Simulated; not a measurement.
Gas-phase reaction in SMILES: [Li][Li] -> 2 Li atom (the Li-Li bond breaks)

Wanted: bond dissociation energy (enthalpy at 298 K), in kcal/mol. Conventions: 6-31G* and kin with 6d, 5d where marked; spin-orbit terms left out; UHF or UKS for open shells; non-relativistic. First-principles rows: single points at B3LYP-D3(BJ) geometries, with unscaled harmonic terms from B3LYP/6-31G* at its own minima.

```
species   coefficient  E at B3LYP/6-31G*, Eh  E at wB97M-V/def2-TZVPD, Eh  H(298 K) - E, kcal/mol
--------  -----------  ------------------------------  ------------------------------------  ----------------------
[Li][Li]           -1                       -15.01426                             -14.98074                    2.80
Li atom            +2                        -7.49098                              -7.47207                    1.48
```

 1 Eh = 627.5095 kcal/mol.

**Question.** Compute it at each level from the table.

**Answer.** 
- B3LYP/6-31G*: the sum of coefficient times E is 0.03230 Eh, or 20.27 kcal/mol; the thermal terms add 0.16. Result: 20.4 kcal/mol.
- wB97M-V/def2-TZVPD: the sum of coefficient times E is 0.03660 Eh, or 22.97 kcal/mol; the thermal terms add 0.16. Result: 23.1 kcal/mol.
